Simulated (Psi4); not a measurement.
# C2H5Al (AlH2(vinyl)): wB97X/def2-SVPD

What is the energy change on altering one bond length of C2H5Al (AlH2(vinyl)) at wB97X/def2-SVPD? 

The results are computed with Psi4 1.11.

3 further runs of the same task are left out: 3 set aside as unsound or not needed.

## (1) The structure to begin with

C2H5Al: 8 atoms, total charge 0, spin state singlet. SMILES: `[H][Al]([H])[CH]=C`. Geometry: a GFN2-xTB relaxation, a rough one for these elements and not checked as a minimum.

Bond lengths: Al1–C4 1.981 Å, C4–C5 1.340 Å, Al1–H2 1.551 Å, Al1–H3 1.551 Å, C4–H6 1.097 Å, C5–H7 1.082 Å, C5–H8 1.084 Å. Angles: Al1–C4–C5 123.2°, Al1–C4–H6 122.3°, C5–C4–H6 114.5°, H2–Al1–C4 123.4°, H3–Al1–C4 123.4°, C4–C5–H7 121.7°, C4–C5–H8 123.3°, H2–Al1–H3 113.2°, H7–C5–H8 115.0°.

## (2) Energy and gradient at wB97X/def2-SVPD

The input, input.inp:

```
memory 1.6 GB

molecule {
  Al     1.43218564     2.34932642    -0.77988997
  H      4.35699035     2.51482863    -0.70431982
  H      0.12757541     4.97362688    -0.80519340
  C     -0.44658008    -0.88892717    -0.81730655
  C     -1.29100420    -2.02635332     1.28142329
  H     -0.87809904    -1.90042197    -2.57414713
  H     -0.98747639    -1.22146228     3.13594381
  H     -2.31357280    -3.80059828     1.26348978
  units bohr
  symmetry c1
}

set basis def2-SVPD
set puream true
set e_convergence 1e-09
set d_convergence 1e-08
set scf_type pk
set dft_radial_points 99
set dft_spherical_points 590

e, wfn = gradient("wb97x", return_wfn=True)
```

Launch:

```console
$ psi4 -n 1 input.inp input.out
```

input.out:

```text
[...]
  Running in c1 symmetry.
[...]
  Nuclear repulsion =   83.046327510836235
[...]
  Multiplicity = 1
[...]
  Nalpha       = 15
  Nbeta        = 15
[...]
    Number of basis functions: 104
[...]
   @RKS iter   1:  -321.32049631409825   -8.15742e-01   4.24897e-03 ADIIS/DIIS
[...]
   @RKS iter  10:  -321.43441478732871   -3.31966e-11   9.04838e-09 DIIS
[...]
    Orbital Energies [Eh]
    ---------------------
    Doubly Occupied:
       1A    -56.046420     2A    -10.280045     3A    -10.262799
       4A     -4.240223     5A     -2.799270     6A     -2.789559
       7A     -2.788817     8A     -0.879835     9A     -0.681038
      10A     -0.576481    11A     -0.527479    12A     -0.489985
      13A     -0.409124    14A     -0.389988    15A     -0.370850
[...]
  @RKS Final Energy:  -321.43441478732871
   => Energetics <=
    Nuclear Repulsion Energy =             83.0463275108362353
    One-Electron Energy =                -606.7787683259801952
    Two-Electron Energy =                 224.8364570597737497
    DFT Exchange-Correlation Energy =     -22.5384310319584955
    Empirical Dispersion Energy =           0.0000000000000000
    VV10 Nonlocal Energy =                  0.0000000000000000
    Total Energy =                       -321.4344147873287056
[...]
 Multipole Moments:
 ------------------------------------------------------------------------------------
     Multipole            Electronic (a.u.)      Nuclear  (a.u.)        Total (a.u.)
 ------------------------------------------------------------------------------------
 L = 1.  Multiply by 2.5417464519 to convert [e a0] to [Debye]
 Dipole X            :          1.0505531           -1.1941884           -0.1436353
 Dipole Y            :          1.6561003           -1.9013179           -0.2452177
 Dipole Z            :         -1.0924593            1.0776520           -0.0148073
 Magnitude           :                                                    0.2845735
[...]
  -Total Gradient:
     Atom            X                  Y                   Z
    ------   -----------------  -----------------  -----------------
       1        0.006121676944     0.010715959620     0.000616262501
       2       -0.010899029287     0.003718938354    -0.000152017024
       3        0.008619594372    -0.007546754240     0.000071020052
       4       -0.002790428676    -0.005343953205     0.000155278363
       5       -0.003493155841    -0.005020192769     0.005274435796
       6       -0.000635640090    -0.000285345231     0.002736662602
       7       -0.000795039475    -0.003123111009    -0.009966546731
       8        0.003908803905     0.006933830125     0.001261497943
[...]
```

It took 23 s on 1 thread of Intel Xeon 6975P-C (Granite Rapids), shared host; peak memory 0.81 GiB.

## (3) The distorted shape: the energy at wB97X/def2-SVPD

The input, job.dat:

```
memory 1.6 GB

molecule m {
  Al
  H 1 R2
  H 1 R3 2 A3
  C 1 R4 2 A4 3 D4
  C 4 R5 1 A5 2 D5
  H 4 R6 5 A6 1 D6
  H 5 R7 4 A7 6 D7
  H 5 R8 7 A8 4 D8

  R2 = 1.550732
  R3 = 2.3264
  A3 = 113.19934
  R4 = 1.981233
  A4 = 123.36331
  D4 = -179.61749
  R5 = 1.339922
  A5 = 123.20194
  D5 = 92.9278
  R6 = 1.096792
  A6 = 114.45082
  D6 = 179.92525
  R7 = 1.081805
  A7 = 121.70372
  D7 = 179.98877
  R8 = 1.083704
  A8 = 115.03613
  D8 = 179.87134
  units angstrom
  symmetry c1
  no_reorient
  no_com
}

set {
  basis def2-SVPD
  puream true
  e_convergence 1e-09
  d_convergence 1e-08
  scf_type pk
  dft_radial_points 99
  dft_spherical_points 590
}

result, w = energy('wb97x', return_wfn=True)
oeprop(w, 'QUADRUPOLE', 'LOWDIN_CHARGES', 'DIPOLE')
```

Launch:

```console
$ psi4 -i job.dat -o job.out -n 1
```

job.out:

```text
[...]
  Running in c1 symmetry.
[...]
  Nuclear repulsion =   81.185294152691895
[...]
  Multiplicity = 1
[...]
  Nalpha       = 15
  Nbeta        = 15
[...]
    Number of basis functions: 104
[...]
   @RKS iter   1:  -321.25592325138336   -8.67963e-01   4.29163e-03 ADIIS/DIIS
[...]
   @RKS iter  11:  -321.37522031205100   -1.47224e-11   5.18657e-09 DIIS
[...]
    Orbital Energies [Eh]
    ---------------------
    Doubly Occupied:
       1A    -56.095042     2A    -10.292722     3A    -10.278109
       4A     -4.282787     5A     -2.841314     6A     -2.833368
       7A     -2.830790     8A     -0.892495     9A     -0.692931
      10A     -0.587381    11A     -0.533450    12A     -0.492055
      13A     -0.410798    14A     -0.394343    15A     -0.339343
[...]
  @RKS Final Energy:  -321.37522031205100
   => Energetics <=
    Nuclear Repulsion Energy =             81.1852941526918954
    One-Electron Energy =                -602.4576661087538696
    Two-Electron Energy =                 222.3531294407393943
    DFT Exchange-Correlation Energy =     -22.4559777967284653
    Empirical Dispersion Energy =           0.0000000000000000
    VV10 Nonlocal Energy =                  0.0000000000000000
    Total Energy =                       -321.3752203120510558
[...]
 Multipole Moments:
 ------------------------------------------------------------------------------------
     Multipole            Electronic (a.u.)      Nuclear  (a.u.)        Total (a.u.)
 ------------------------------------------------------------------------------------
 L = 1.  Multiply by 2.5417464519 to convert [e a0] to [Debye]
 Dipole X            :          1.0808883           -1.1138471           -0.0329589
 Dipole Y            :          0.2770453           -1.2089729           -0.9319275
 Dipole Z            :          1.6249735           -1.5371957            0.0877778
 Magnitude           :                                                    0.9366323
 L = 2.  Multiply by 1.3450342976 to convert [e a0^2] to [Debye ang]
 Quadrupole XX       :        -58.3731504           41.0394420          -17.3337084
 Quadrupole XY       :        -43.3492219           42.9339907           -0.4152312
[...]
```

Run time: 19 s. Hardware: 1 thread of Intel Xeon 6975P-C (Granite Rapids), shared host; peak memory 0.81 GiB.

## (4) Outcome

At wB97X/def2-SVPD:

| quantity | value |
| --- | --- |
| first shape: total energy | -321.43441 Eh |
| first shape: dipole moment | 0.72 D |
| first shape: HOMO energy | -10.09 eV |
| first shape: LUMO energy | 0.42 eV |
| first shape: HOMO–LUMO gap | 10.51 eV |
| first shape: largest force on an atom | 0.635 eV/Å |
| distorted shape: total energy | -321.37522 Eh |
| distorted shape: dipole moment | 2.38 D |
| distorted shape: HOMO energy | -9.23 eV |
| distorted shape: LUMO energy | 0.09 eV |
| distorted shape: HOMO–LUMO gap | 9.32 eV |
| energy change with the Al1–H3 bond stretched from 1.551 to 2.326 Å | 1.611 eV |

What this shows: With the Al1–H3 bond stretched from 1.551 to 2.326 Å the energy rises by 1.61 eV (155 kJ/mol). The first shape isn't relaxed at this level, so the change isn't measured from a minimum. The largest force (first shape) is 0.64 eV/Å: the shape isn't a stationary point for this species at this level.
